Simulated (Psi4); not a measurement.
# HNO3 (SMILES O=[N+]([O-])O) at BLYP/def2-SVPD

Aim: the vertical ionisation energy of HNO3 at BLYP/def2-SVPD, from 2 runs. 

Program for the calculation: Psi4 1.11.

2 further runs of the same task are left out: 1 that didn't finish, 1 set aside as unsound or not needed.

### Step 1. The structure to begin with

HNO3 has 5 atoms, charge 0, and is taken as a singlet. SMILES: `O=[N+]([O-])O`. The coordinates come from a PBE0-D4/def2-TZVP relaxation. This is one conformer, not always the lowest.

Bond lengths: O1–N2 1.186 Å, N2–O3 1.201 Å, N2–O4 1.385 Å, O4–H5 0.970 Å. Angles: O1–N2–O3 130.2°, O1–N2–O4 114.2°, O3–N2–O4 115.7°, N2–O4–H5 103.1°.

### Step 2. A single-point energy at BLYP/def2-SVPD

File input.inp:

```
memory 2200 MB

molecule {
  0 1
  O
  N 1 R2
  O 2 R3 1 A3
  O 2 R4 1 A4 3 D4
  H 4 R5 2 A5 1 D5

  R2 = 1.185656
  R3 = 1.200669
  A3 = 130.1653
  R4 = 1.38531
  A4 = 114.16663
  D4 = 179.9927
  R5 = 0.970144
  A5 = 103.14483
  D5 = -179.99118
  units angstrom
  symmetry c1
}

set {
  basis                def2-SVPD
  reference            rks
  puream               true
  e_convergence        1e-09
  d_convergence        1e-08
  scf_type             pk
  dft_radial_points    99
  dft_spherical_points 590
}

result = energy('blyp')
```

Started as:

```sh
$ psi4 -i input.inp -o input.out -n 1
```

input.out:

```text
[...]
  Running in c1 symmetry.
[...]
  Nuclear repulsion =  127.635955948756916
[...]
  Multiplicity = 1
[...]
  Nalpha       = 16
  Nbeta        = 16
[...]
    Number of basis functions: 97
[...]
   @RKS iter   1:  -280.40256769864726    2.70825e-01   9.31501e-03 DIIS/ADIIS
[...]
   @RKS iter  12:  -280.68319680976640   -7.38964e-13   2.40900e-09 DIIS
[...]
    Orbital Energies [Eh]
    ---------------------
    Doubly Occupied:
       1A    -18.896185     2A    -18.864946     3A    -18.864477
       4A    -14.328493     5A     -1.209712     6A     -1.033559
       7A     -1.001528     8A     -0.651309     9A     -0.549799
      10A     -0.535246    11A     -0.500533    12A     -0.437531
      13A     -0.338806    14A     -0.324292    15A     -0.319842
      16A     -0.284070
[...]
  @RKS Final Energy:  -280.68319680976640
   => Energetics <=
    Nuclear Repulsion Energy =            127.6359559487569157
    One-Electron Energy =                -636.7283375870920281
    Two-Electron Energy =                 261.2967739899378898
    DFT Exchange-Correlation Energy =     -32.8875891613691635
    Empirical Dispersion Energy =           0.0000000000000000
    VV10 Nonlocal Energy =                  0.0000000000000000
    Total Energy =                       -280.6831968097664003
[...]
 Multipole Moments:
 ------------------------------------------------------------------------------------
     Multipole            Electronic (a.u.)      Nuclear  (a.u.)        Total (a.u.)
 ------------------------------------------------------------------------------------
 L = 1.  Multiply by 2.5417464519 to convert [e a0] to [Debye]
 Dipole X            :         -0.0001183            0.0002228            0.0001046
 Dipole Y            :         -0.4920531            0.9128254            0.4207723
 Dipole Z            :         -0.5614717            1.3644923            0.8030206
 Magnitude           :                                                    0.9065823
[...]
```

Run time: 9 s. Hardware: 1 thread of Intel Xeon 6975P-C (Granite Rapids), shared host; peak memory 1.1 GiB.

### Step 3. The doublet cation: energy and gradient at UBLYP/def2-SVPD

File hno3.json:

```json
{
  "schema_name": "qcschema_input",
  "schema_version": 1,
  "molecule": {
    "schema_name": "qcschema_molecule",
    "schema_version": 2,
    "symbols": ["O", "N", "O", "O", "H"],
    "geometry": [2.49041337, -0.59677551, 1.41068055, 0.47827078, -0.52861309, 0.42743715, -1.12710825, -2.12397658, 0.26730176, -0.08329913, 1.76301999, -0.70668198, -1.75827678, 1.48634519, -1.39871859],
    "molecular_charge": 1,
    "molecular_multiplicity": 2,
    "fix_symmetry": "c1"
  },
  "driver": "gradient",
  "model": {
    "method": "blyp",
    "basis": "def2-SVPD"
  },
  "keywords": {
    "reference": "uks",
    "puream": true,
    "e_convergence": 1e-09,
    "d_convergence": 1e-08,
    "scf_type": "pk",
    "dft_radial_points": 99,
    "dft_spherical_points": 590,
    "maxiter": 100,
    "scf_properties": ["MULLIKEN_CHARGES", "MAYER_INDICES", "DIPOLE"]
  }
}
```

Started as:

```sh
$ psi4 --qcschema hno3.json -n 1 --memory 2200MB
```

stdout:

```text
[...]
  Running in c1 symmetry.
[...]
  Nuclear repulsion =  127.635963245308730
[...]
  Multiplicity = 2
[...]
  Nalpha       = 16
  Nbeta        = 15
[...]
    Number of basis functions: 97
[...]
   @UKS iter   1:  -280.06589532097161    6.07498e-01   7.28985e-03 DIIS/ADIIS
[...]
   @UKS iter  17:  -280.24247066326910   -3.97904e-13   1.30407e-09 DIIS
[...]
   @S^2 Observed:                7.541190025E-01
[...]
  @UKS Final Energy:  -280.24247066326910
   => Energetics <=
    Nuclear Repulsion Energy =            127.6359632453087301
    One-Electron Energy =                -626.2573585432493246
    Two-Electron Energy =                 250.8577920400092580
    DFT Exchange-Correlation Energy =     -32.4788674053377733
    Empirical Dispersion Energy =           0.0000000000000000
    VV10 Nonlocal Energy =                  0.0000000000000000
    Total Energy =                       -280.2424706632691027
[...]
 Multipole Moments:
 ------------------------------------------------------------------------------------
     Multipole            Electronic (a.u.)      Nuclear  (a.u.)        Total (a.u.)
 ------------------------------------------------------------------------------------
 L = 1.  Multiply by 2.5417464519 to convert [e a0] to [Debye]
 Dipole X            :          0.3707502           -1.0722097           -0.7014596
 Dipole Y            :         -0.6985253            0.9049172            0.2063919
 Dipole Z            :          0.4406300           -0.8523968           -0.4117667
 Magnitude           :                                                    0.8391633
[...]
  Mulliken Charges: (a.u.)
   Center  Symbol    Alpha    Beta     Spin     Total
       1     O     4.17503  3.71234  0.46269  0.11263
       2     N     3.21338  3.30143 -0.08806  0.48519
       3     O     4.22489  3.67307  0.55183  0.10204
       4     O     4.02885  3.96694  0.06191  0.00420
       5     H     0.35785  0.34622  0.01163  0.29594
   Total alpha = 16.00000, Total beta = 15.00000, Total charge =  1.00000
  Mayer Bond Indices:
  Total Bond Index:
[...]
  -Total Gradient:
     Atom            X                  Y                   Z
    ------   -----------------  -----------------  -----------------
       1       -0.050621177842     0.026489615164    -0.034103259588
       2        0.024195356371    -0.091133666506     0.045974049902
       3        0.021284199752     0.055933052314    -0.011028317616
       4       -0.023654802817     0.017498138012    -0.017861642231
       5        0.028802319169    -0.008781333770     0.017019782934
[...]
```

The result, in JSON:

```text
{
 "driver": "gradient",
 "model": {
  "method": "blyp",
  "basis": "def2-SVPD"
 },
 "success": true,
 "return_result": [-0.05062117784201037, 0.02648961516449605, -0.034103259587552504, 0.024195356371172455, -0.09113366650630504, 0.04597404990249451, 0.02128419975198864, 0.05593305231365164, -0.011028317616454564, -0.02365480281701865, 0.01749813801187189, -0.01786164223136372, 0.028802319169242585, -0.0087813337696638, 0.017019782933578115],
 "properties": {
  "calcinfo_nbasis": 97,
  "calcinfo_nmo": 97,
  "calcinfo_nalpha": 16,
  "calcinfo_nbeta": 15,
  "calcinfo_natom": 5,
  "nuclear_repulsion_energy": 127.63596324530873,
  "return_energy": -280.2424706632691,
  "return_gradient": [-0.05062117784201037, 0.02648961516449605, -0.034103259587552504, 0.024195356371172455, -0.09113366650630504, 0.04597404990249451, 0.02128419975198864, 0.05593305231365164, -0.011028317616454564, -0.02365480281701865, 0.01749813801187189, -0.01786164223136372, 0.028802319169242585, -0.0087813337696638, 0.017019782933578115],
  "scf_one_electron_energy": -626.2573585432493,
  "scf_two_electron_energy": 250.85779204000926,
  "scf_xc_energy": -32.47886740533777,
  "scf_dipole_moment": [-0.7014595539100021, 0.20639190682252906, -0.4117667273114542],
  "scf_total_energy": -280.2424706632691,
  "scf_total_gradient": [-0.05062117784201037, 0.02648961516449605, -0.034103259587552504, 0.024195356371172455, -0.09113366650630504, 0.04597404990249451, 0.02128419975198864, 0.05593305231365164, -0.011028317616454564, -0.02365480281701865, 0.01749813801187189, -0.01786164223136372, 0.028802319169242585, -0.0087813337696638, 0.017019782933578115],
  "scf_iterations": 17
 }
}
```

It took 23 s on 1 thread of Intel Xeon 6975P-C (Granite Rapids), shared host; peak memory 1.1 GiB.

### Step 4. Results

Level: BLYP/def2-SVPD.

```
                                          quantity          value
                        singlet HNO3: total energy  -280.68320 Eh
                       singlet HNO3: dipole moment         2.30 D
                         singlet HNO3: HOMO energy       -7.73 eV
                         singlet HNO3: LUMO energy       -3.20 eV
                       singlet HNO3: HOMO–LUMO gap        4.53 eV
                      doublet cation: total energy  -280.24247 Eh
doublet cation: HOMO energy (highest over α and β)      -17.09 eV
 doublet cation: LUMO energy (lowest over α and β)      -16.29 eV
                              doublet cation: ⟨S²⟩          0.754
          doublet cation: largest force on an atom     5.394 eV/Å
vertical ionisation energy (to the doublet cation)      11.993 eV
```

Removing an electron at fixed nuclei costs 11.99 eV (1157 kJ/mol). The negative HOMO energy of the first species, 7.73 eV, lies 4.26 eV below that difference.
